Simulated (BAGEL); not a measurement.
**C5H7N (1-methylpyrrole): B3LYP/6-31G(d) (density fitting with cc-pvqz-jkfit, spherical functions)**

What is the energy change on altering one bond length of C5H7N (1-methylpyrrole) at B3LYP/6-31G* (density fitting with cc-pvqz-jkfit, spherical functions)? 

The calculation is run with BAGEL 1.2.2.

## 1. The system as given

C5H7N: 13 atoms, total charge 0, spin state singlet. As SMILES, `Cn1cccc1`. The shape is that of a PBE0-D4/def2-TZVP optimisation.

Bond lengths: C1–N2 1.438 Å, N2–C3 1.364 Å, C3–C4 1.372 Å, C4–C5 1.415 Å, N2–C6 1.364 Å, C5–C6 1.372 Å, C1–H7 1.094 Å, C1–H8 1.090 Å, C1–H9 1.090 Å, C3–H10 1.079 Å, C4–H11 1.079 Å, C5–H12 1.079 Å, C6–H13 1.079 Å. Some angles: C1–N2–C3 125.4°, C1–N2–C6 125.4°, C3–N2–C6 109.1°, N2–C3–C4 108.3°, C3–C4–C5 107.1°, C4–C5–C6 107.1°, N2–C6–C5 108.3°, N2–C1–H7 111.6°, N2–C1–H8 109.7°, N2–C1–H9 109.7°.

## 2. The energy at B3LYP/6-31G(d) (density fitting with cc-pvqz-jkfit, spherical functions)

Input file input.json:

```json
{ "bagel": [

{
  "title": "molecule",
  "basis": "6-31gs.json",
  "df_basis": "cc-pvqz-jkfit",
  "angstrom": true,
  "geometry": [
    { "atom": "C", "xyz": [      -0.253030,      -0.788910,       1.668190 ] },
    { "atom": "N", "xyz": [      -0.099940,      -0.191970,       0.369000 ] },
    { "atom": "C", "xyz": [       0.417730,      -0.813460,      -0.728880 ] },
    { "atom": "C", "xyz": [       0.493770,       0.102360,      -1.747980 ] },
    { "atom": "C", "xyz": [       0.006530,       1.329920,      -1.241370 ] },
    { "atom": "C", "xyz": [      -0.347560,       1.114540,       0.066800 ] },
    { "atom": "H", "xyz": [       0.652770,      -0.679760,       2.271750 ] },
    { "atom": "H", "xyz": [      -0.476170,      -1.850750,       1.560710 ] },
    { "atom": "H", "xyz": [      -1.083070,      -0.316370,       2.194080 ] },
    { "atom": "H", "xyz": [       0.686670,      -1.857600,      -0.695800 ] },
    { "atom": "H", "xyz": [       0.847980,      -0.093640,      -2.747810 ] },
    { "atom": "H", "xyz": [      -0.087130,       2.262390,      -1.775470 ] },
    { "atom": "H", "xyz": [      -0.758550,       1.783240,       0.806770 ] }
  ]
},

{ "title": "ks", "xc_func": "b3lyp" },

{ "title": "print", "file": "orbitals.molden", "orbitals": true }

]}
```

The basis set 6-31G* is read from a file made from the Basis Set Exchange's data (not shown).

On the command line:

```
$ BAGEL_NUM_THREADS=1 BAGEL input.json > input.out
```

Standard output:

```text
* using 1 threads per process

  ===============================================================
  ===============================================================

  *** Geometry ***

  { "atom" : "C", "xyz" : [     -0.478157,     -1.490824,      3.152422 ] },
  { "atom" : "N", "xyz" : [     -0.188859,     -0.362771,      0.697309 ] },
  { "atom" : "C", "xyz" : [      0.789395,     -1.537217,     -1.377384 ] },
  { "atom" : "C", "xyz" : [      0.933090,      0.193432,     -3.303203 ] },
  { "atom" : "C", "xyz" : [      0.012340,      2.513185,     -2.345849 ] },
  { "atom" : "C", "xyz" : [     -0.656793,      2.106175,      0.126234 ] },
  { "atom" : "H", "xyz" : [      1.233557,     -1.284560,      4.292985 ] },
  { "atom" : "H", "xyz" : [     -0.899831,     -3.497411,      2.949314 ] },
  { "atom" : "H", "xyz" : [     -2.046706,     -0.597853,      4.146210 ] },
  { "atom" : "H", "xyz" : [      1.297618,     -3.510355,     -1.314871 ] },
  { "atom" : "H", "xyz" : [      1.602450,     -0.176954,     -5.192608 ] },
  { "atom" : "H", "xyz" : [     -0.164652,      4.275297,     -3.355152 ] },
  { "atom" : "H", "xyz" : [     -1.433452,      3.369835,      1.524574 ] },

  Number of auxiliary basis functions:      993

  Since a DF basis is specified, we compute 2- and 3-index integrals:
    o Being stored without compression. Storage requirement is 0.076 GB

  Number of basis functions:       98
  Number of electrons      :       44

    * METHOD: MOLECULE                             1.38

  *** Kohn-Sham DFT ***

    * Removing 27780 points whose weight is below 1.00e-10
    * Grid points: 165998

  === Nuclear Repulsion ===
   224.9746825421

       - DIIS with orbital gradients will be used.

  === KS iteration (b3lyp / 6-31gs.json) ===
      0       -196.42825387          0.18560222           0.73
      1       -165.26807167          0.14435130           0.71
      2       -194.80876626          0.18550405           0.70
      3       -226.54145025          0.11753384           0.70
      4       -230.18217458          0.11337515           0.70
      5       -248.33645157          0.04528147           0.70
      6       -248.75971087          0.03302629           0.70
      7       -249.43505666          0.00824465           0.70
      8       -249.43918125          0.00731371           0.71
      9       -249.46695743          0.00294924           0.73
     10       -249.47223126          0.00032622           0.71
     11       -249.47228489          0.00019512           0.69
     12       -249.47230981          0.00001783           0.70
     13       -249.47230981          0.00001630           0.70
     14       -249.47230997          0.00000341           0.70
     15       -249.47230998          0.00000145           0.72
     16       -249.47230998          0.00000043           0.73
     17       -249.47230998          0.00000018           0.72
     18       -249.47230998          0.00000007           0.72
     19       -249.47230998          0.00000002           0.72
     20       -249.47230998          0.00000000           0.72
    * SCF iteration converged.

    * Permanent dipole moment:
           (    0.118507,     0.348797,    -0.731297) a.u.

    * METHOD: KS                                  16.23

    * METHOD: PRINT                                0.02

  ===============================================================
```

Wall time 18 s (1 thread of Arm Neoverse V1, shared host); peak memory 0.75 GiB.

## 3. The distorted shape, same level

Input file dft.json:

```json
{ "bagel" : [

{
  "title" : "molecule",
  "basis" : "6-31gs.json",
  "df_basis" : "cc-pvqz-jkfit",
  "angstrom" : true,
  "geometry" : [
    { "atom" : "C", "xyz" : [   -0.219558,   -0.629628,    1.684313 ] },
    { "atom" : "N", "xyz" : [   -0.066468,   -0.032688,    0.385123 ] },
    { "atom" : "C", "xyz" : [    0.451202,   -0.654178,   -0.712757 ] },
    { "atom" : "C", "xyz" : [    0.527242,    0.261642,   -1.731857 ] },
    { "atom" : "C", "xyz" : [    0.040002,    1.489202,   -1.225247 ] },
    { "atom" : "C", "xyz" : [   -0.314088,    1.273822,    0.082923 ] },
    { "atom" : "H", "xyz" : [    0.686242,   -0.520478,    2.287873 ] },
    { "atom" : "H", "xyz" : [   -0.476170,   -1.850750,    1.560710 ] },
    { "atom" : "H", "xyz" : [   -1.049598,   -0.157088,    2.210203 ] },
    { "atom" : "H", "xyz" : [    0.720142,   -1.698318,   -0.679677 ] },
    { "atom" : "H", "xyz" : [    0.881452,    0.065642,   -2.731687 ] },
    { "atom" : "H", "xyz" : [   -0.053658,    2.421672,   -1.759347 ] },
    { "atom" : "H", "xyz" : [   -0.725078,    1.942522,    0.822893 ] }
  ]
},
{
  "title" : "ks",
  "xc_func" : "b3lyp"
},
{
  "title" : "print",
  "file" : "orbitals.molden",
  "orbitals" : true
}

]}
```

The basis set 6-31G* is read from a file made from the Basis Set Exchange's data (not shown).

On the command line:

```
$ BAGEL_NUM_THREADS=1 BAGEL dft.json > dft.out
```

Standard output:

```text
* using 1 threads per process

  ===============================================================
  ===============================================================

  *** Geometry ***

  { "atom" : "C", "xyz" : [     -0.414904,     -1.189824,      3.182890 ] },
  { "atom" : "N", "xyz" : [     -0.125606,     -0.061771,      0.727777 ] },
  { "atom" : "C", "xyz" : [      0.852648,     -1.236217,     -1.346916 ] },
  { "atom" : "C", "xyz" : [      0.996343,      0.494432,     -3.272735 ] },
  { "atom" : "C", "xyz" : [      0.075593,      2.814184,     -2.315381 ] },
  { "atom" : "C", "xyz" : [     -0.593540,      2.407175,      0.156702 ] },
  { "atom" : "H", "xyz" : [      1.296809,     -0.983561,      4.323453 ] },
  { "atom" : "H", "xyz" : [     -0.899831,     -3.497411,      2.949314 ] },
  { "atom" : "H", "xyz" : [     -1.983453,     -0.296853,      4.176678 ] },
  { "atom" : "H", "xyz" : [      1.360871,     -3.209356,     -1.284403 ] },
  { "atom" : "H", "xyz" : [      1.665703,      0.124045,     -5.162140 ] },
  { "atom" : "H", "xyz" : [     -0.101399,      4.576297,     -3.324684 ] },
  { "atom" : "H", "xyz" : [     -1.370199,      3.670835,      1.555042 ] },

  Number of auxiliary basis functions:      993

  Since a DF basis is specified, we compute 2- and 3-index integrals:
    o Being stored without compression. Storage requirement is 0.076 GB

  Number of basis functions:       98
  Number of electrons      :       44

    * METHOD: MOLECULE                             1.40

  *** Kohn-Sham DFT ***

    * Removing 27555 points whose weight is below 1.00e-10
    * Grid points: 166223

  === Nuclear Repulsion ===
   224.3406596198

       - DIIS with orbital gradients will be used.

  === KS iteration (b3lyp / 6-31gs.json) ===
      0       -196.06535932          0.18604479           0.73
      1       -165.68394733          0.14381633           0.70
      2       -195.11288075          0.18527192           0.71
      3       -226.71402741          0.11743410           0.72
      4       -230.30595862          0.11305345           0.72
      5       -248.26881843          0.04607660           0.74
      6       -248.70138957          0.03404195           0.72
      7       -249.42793445          0.00779506           0.72
      8       -249.43067241          0.00694199           0.72
      9       -249.45570152          0.00281809           0.71
     10       -249.46052771          0.00033619           0.70
     11       -249.46057464          0.00023337           0.72
     12       -249.46060923          0.00003457           0.71
     13       -249.46060896          0.00003985           0.73
     14       -249.46061002          0.00000439           0.72
     15       -249.46061003          0.00000197           0.72
     16       -249.46061003          0.00000058           0.73
     17       -249.46061003          0.00000024           0.71
     18       -249.46061003          0.00000014           0.70
     19       -249.46061003          0.00000005           0.72
     20       -249.46061003          0.00000002           0.73
     21       -249.46061003          0.00000001           0.74
     22       -249.46061003          0.00000000           0.75
    * SCF iteration converged.

    * Permanent dipole moment:
           (    0.104391,     0.298848,    -0.711535) a.u.

    * METHOD: KS                                  17.90

    * METHOD: PRINT                                0.03

  ===============================================================
```

Wall time 20 s (1 thread of Arm Neoverse V1, shared host); peak memory 0.75 GiB.

## 4. Results

Level: B3LYP/6-31G* (density fitting with cc-pvqz-jkfit, spherical functions).

| quantity | value |
| --- | --- |
| first shape: total energy | -249.47231 Eh |
| first shape: dipole moment | 2.08 D |
| first shape: HOMO energy | -5.42 eV |
| first shape: LUMO energy | 1.36 eV |
| first shape: HOMO–LUMO gap | 6.78 eV |
| distorted shape: total energy | -249.46061 Eh |
| distorted shape: dipole moment | 1.98 D |
| distorted shape: HOMO energy | -5.45 eV |
| distorted shape: LUMO energy | 1.26 eV |
| distorted shape: HOMO–LUMO gap | 6.71 eV |
| energy change with the C1–H8 bond stretched from 1.090 to 1.254 Å | 0.318 eV |

In words: With the C1–H8 bond stretched from 1.090 to 1.254 Å the energy rises by 0.32 eV (30.7 kJ/mol). The first shape isn't relaxed at this level, so the change isn't measured from a minimum.
